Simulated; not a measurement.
# doublet [N2H5]2+: levels of theory compared

Wanted: a comparison of 5 runs (U-r2SCAN/STO-3G, U-r2SCAN0/STO-3G, UB2PLYP/STO-3G, UPBE/STO-3G, UBCCD(T)/STO-3G) of doublet [N2H5]2+. 

Program for the calculation: unnamed code.

1 further run of the same task is left out (set aside as unsound or not needed).

### Step 1. The system as given

The species is [N2H5]2+ (7 atoms), meant as a doublet with charge +2. As SMILES of the parent species, `N[NH3+]`. The shape is that of a GFN2-xTB optimisation. That shape belongs to the parent species and isn't relaxed for this state.

Bond lengths: N1–N2 1.428 Å, N1–H3 1.016 Å, N1–H4 1.016 Å, N2–H5 1.036 Å, N2–H6 1.036 Å, N2–H7 1.042 Å. Angles: N1–N2–H5 108.0°, N1–N2–H6 108.0°, N1–N2–H7 116.6°, N2–N1–H3 112.3°, N2–N1–H4 112.3°, H5–N2–H6 106.9°, H5–N2–H7 108.4°, H6–N2–H7 108.4°, H3–N1–H4 109.8°.

### Step 2. A single-point energy at U-r2SCAN/STO-3G (run 1)

in.yaml

```yaml
crystal:
  periodic: [false, false, false]
  atoms:
    - {symbol: N, position_ang: [-0.438190, -0.751510, 0.037660]}
    - {symbol: "N", position_ang: [0.122150, 0.559720, -0.036280]}
    - {symbol: H, position_ang: [-0.219510, -1.215240, 0.914850]}
    - {symbol: H, position_ang: [-0.152390, -1.337080, -0.741980]}
    - {symbol: H, position_ang: [-0.205920, 0.998530, -0.915880]}
    - {symbol: H, position_ang: [-0.267800, 1.119300, 0.743960]}
    - {symbol: H, position_ang: [1.161650, 0.626280, -0.002340]}
basis:
  gaussian: {orbitals: STO-3G}
total_charge: 2
hamiltonian: {xc: {name: r2SCAN}}
magnetization: {spin_polarized: true, initial_magnetization: 1}
accuracy: high
```

Started as:

```bash
$ dft run in.yaml --threads 1 --pin off --max-ram 2610MiB --events-out events.jsonl --progress --plain --runs-dir runs
```

The log of the run:

```text
Warning: RAYON_NUM_THREADS=1 ignored (pool sized by the plan → 1); use --threads N
Functional definition: r2SCAN
  name "r2SCAN"
  parameter k0 = 0.174
  parameter k1 = 0.065
  parameter a1 = 4.9479
  exchange = r2scan_x(k0 = k0, k1 = k1, a1 = a1)
  correlation = r2scan_c
254 factors; integrals over basis functions are off by at most 1.1e-8 eV
mean field evaluation 1: about -2994.2773 eV, gradient 2.1e1 eV
mean field evaluation 2: about -2995.0973 eV, gradient 1.8e1 eV
mean field evaluation 4: about -2996.9272 eV, gradient 3.9e-1 eV
mean field evaluation 8: about -2996.8749 eV, gradient 2.3e-3 eV
mean field evaluation 16: about -2996.8749 eV, gradient 3.0e-7 eV
mean field -2996.87488479 eV, -110.1331206613 hartree, gradient 2.4e-8 eV, S^2 0.753436; 0 other end points of the search recorded, 0 dependent functions left out
reference -2996.87488567 eV, -110.1331206938 hartree; 9, 8 occupied and 6, 7 virtual orbitals, 254 factors
Total energy: -2996.87488567 eV, -110.1331206938 hartree
```

Run time: 2.9 s. Hardware: 1 thread of Arm Neoverse V2, shared host; peak memory 0.21 GiB.

### Step 3. A single-point energy at U-r2SCAN0/STO-3G (run 2)

molecule.yaml

```yaml
crystal:
  periodic: [false, false, false]
  atoms:
    - symbol: N
      position_ang: [-0.438190, -0.751510, 0.037660]
    - symbol: "N"
      position_ang: [0.122150, 0.559720, -0.036280]
    - symbol: H
      position_ang: [-0.219510, -1.215240, 0.914850]
    - symbol: H
      position_ang: [-0.152390, -1.337080, -0.741980]
    - symbol: H
      position_ang: [-0.205920, 0.998530, -0.915880]
    - symbol: H
      position_ang: [-0.267800, 1.119300, 0.743960]
    - symbol: H
      position_ang: [1.161650, 0.626280, -0.002340]
basis:
  gaussian:
    orbitals: STO-3G
total_charge: 2
magnetization:
  spin_polarized: true
  initial_magnetization: 1
hamiltonian:
  xc: {name: r2SCAN0}
accuracy: high
```

Started as:

```bash
$ dft run molecule.yaml --threads 1 --pin off --max-ram 2610MiB --events-out events.jsonl --progress --plain --runs-dir runs
```

The log of the run:

```text
Warning: RAYON_NUM_THREADS=1 ignored (pool sized by the plan → 1); use --threads N
Functional definition: r2SCAN0
  name "r2SCAN0"
  parameter a = 0.25
[... 3 set-up lines as earlier in the session ...]
  exchange = (1 - a)*r2scan_x(k0 = k0, k1 = k1, a1 = a1) + a*exact_x
[... 1 set-up line as earlier in the session ...]
254 factors; integrals over basis functions are off by at most 1.1e-8 eV
mean field evaluation 1: about -2994.8907 eV, gradient 1.7e1 eV
mean field evaluation 2: about -2996.1681 eV, gradient 1.1e1 eV
mean field evaluation 4: about -2996.8645 eV, gradient 4.5e-1 eV
mean field evaluation 8: about -2996.8494 eV, gradient 3.9e-3 eV
mean field evaluation 16: about -2996.8494 eV, gradient 5.9e-7 eV
mean field -2996.84940711 eV, -110.1321843740 hartree, gradient 2.3e-8 eV, S^2 0.753958; 0 other end points of the search recorded, 0 dependent functions left out
reference -2996.84940779 eV, -110.1321843988 hartree; 9, 8 occupied and 6, 7 virtual orbitals, 254 factors
Total energy: -2996.84940779 eV, -110.1321843988 hartree
```

Wall time 2.9 s (1 thread of Arm Neoverse V2, shared host); peak memory 0.21 GiB.

### Step 4. A single-point energy at UB2PLYP/STO-3G (run 3)

molecule.yaml, as its differences from that of step 3:

```diff
@@ -3,3 +3,3 @@
   atoms:
-    - symbol: N
+    - symbol: "N"
       position_ang: [-0.438190, -0.751510, 0.037660]
@@ -25,3 +25,5 @@
 hamiltonian:
-  xc: {name: r2SCAN0}
+  xc: {name: B2PLYP}
+correlation:
+  frozen_orbitals: {H: 0, "N": 1}
 accuracy: high
```

Started as:

```bash
$ dft run molecule.yaml --threads 1 --pin off --max-ram 2610MiB --events-out events.jsonl --progress --plain --runs-dir runs
```

The log of the run, cut to the lines that bear on the results:

```text
Warning: RAYON_NUM_THREADS=1 ignored (pool sized by the plan → 1); use --threads N
Functional definition: B2PLYP
  name "B2PLYP"
[...]
254 factors; integrals over basis functions are off by at most 1.1e-8 eV
[...]
mean field -2992.82698277 eV, -109.9843630058 hartree, gradient 5.9e-8 eV, S^2 0.754117; 0 other end points of the search recorded, 0 dependent functions left out
2 core orbitals not correlated: weight in the atoms' cores, before any rotation towards them, 1.000 or more for the frozen orbitals, at most 0.000 for the correlated occupied ones
reference -2992.82699866 eV, -109.9843635896 hartree; 7, 6 occupied and 6, 7 virtual orbitals, 254 factors
second order -3.32375165 eV of doubles, -0.00000000 eV of singles
Total energy: -2993.72441160 eV, -110.0173429071 hartree
```

It took 1.4 s on 1 thread of Arm Neoverse V2, shared host; peak memory 0.13 GiB.

Run 4 isn't shown in full; the table further down has it.

### Step 5. A single-point energy at UBCCD(T)/STO-3G (run 5)

input.yaml

```yaml
crystal:
  periodic: [false, false, false]
  atoms:
    - {symbol: "N", position_ang: [-0.438190, -0.751510, 0.037660]}
    - {symbol: N, position_ang: [0.122150, 0.559720, -0.036280]}
    - {symbol: H, position_ang: [-0.219510, -1.215240, 0.914850]}
    - {symbol: H, position_ang: [-0.152390, -1.337080, -0.741980]}
    - {symbol: H, position_ang: [-0.205920, 0.998530, -0.915880]}
    - {symbol: H, position_ang: [-0.267800, 1.119300, 0.743960]}
    - {symbol: H, position_ang: [1.161650, 0.626280, -0.002340]}
basis:
  gaussian: {orbitals: STO-3G}
total_charge: 2
magnetization: {spin_polarized: true, initial_magnetization: 1}
correlation: {method: bccd_t, frozen_orbitals: {H: 0, "N": 1}}
accuracy: high
scf: {omitted_lower_state_checks: [cluster_reference, increment]}
```

Started as:

```bash
$ dft run input.yaml --threads 1 --pin off --max-ram 2610MiB --events-out events.jsonl --progress --plain --runs-dir runs
```

The log of the run, cut to the lines that bear on the results:

```text
Warning: RAYON_NUM_THREADS=1 ignored (pool sized by the plan → 1); use --threads N
Functional definition: HF
  name "HF"
[...]
254 factors; integrals over basis functions are off by at most 1.1e-8 eV
[...]
mean field -2982.38904165 eV, -109.6007757448 hartree, gradient 1.5e-8 eV, S^2 0.759586; 0 other end points of the search recorded, 0 dependent functions left out
2 core orbitals not correlated: weight in the atoms' cores, before any rotation towards them, 1.000 or more for the frozen orbitals, at most 0.000 for the correlated occupied ones
reference -2982.38904165 eV, -109.6007757448 hartree; 7, 6 occupied and 6, 7 virtual orbitals, 254 factors
second order -2.64680615 eV of doubles, -0.00000000 eV of singles
cycle   1  -3.19792626 eV  change   -5.5e-1 eV  update   5.3e-2
[...]
cycle  21  -3.48213789 eV  change  -1.7e-10 eV  update  2.0e-10
perturbative correction -0.02657622 eV, -0.0009766580 hartree
Total energy: -2985.89775576 eV, -109.7297186099 hartree
Checks for a lower state left out: cluster_reference, increment
```

Wall time 0.2 s (1 thread of Arm Neoverse V2, shared host).

### Step 6. All runs side by side

```
run             level  frozen core orbitals  energy (Eh)   ⟨S²⟩  wall time
  1   U-r2SCAN/STO-3G                     –  -110.133121  0.753      2.9 s
  2  U-r2SCAN0/STO-3G                     –  -110.132184  0.754      2.9 s
  3    UB2PLYP/STO-3G                     2  -110.017343  0.754      1.4 s
  4       UPBE/STO-3G                     –  -110.042284  0.752      1.2 s
  5   UBCCD(T)/STO-3G                     2  -109.729719  0.760      0.2 s
```

### Step 7. Results

| quantity | value |
| --- | --- |
| run 5: total energy | -109.72972 Eh |
| run 5: correlation energy (2 core orbitals frozen) | -128.9 mEh |
| run 5: (T) correction | -0.98 mEh |
| run 5: ⟨S²⟩ of the reference determinant | 0.760 |

What this shows: Totals of different functionals can't be ranked against each other. In runs 1, 2, 3, 4, 5 the basis is minimal, so the values are rough. All runs together took 8.6 s, the longest 2.9 s.
